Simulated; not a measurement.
hcp Sc, treated with PBE (PAW).

Run with plane-wave cutoff 500 eV, 18×18×1 k mesh (along the axes of the cell as run), Fermi–Dirac smearing 0.1 eV, scalar-relativistic PAW data made under PBE.

The (10-11) planes of an hcp metal are spaced alternately narrowly and widely, so this face has two possible terminations. Here the cut runs through a narrow gap, which leaves a single layer outermost with a wide gap beneath it. What does this level give for the surface energy of this termination?


surface energy of the (10-11) face: 1.49 J/m²

The slab of 12 atoms is relaxed and unreconstructed.

Computing time: roughly 80 core-minutes.

The program is a quantum-chemistry and plane-wave code.
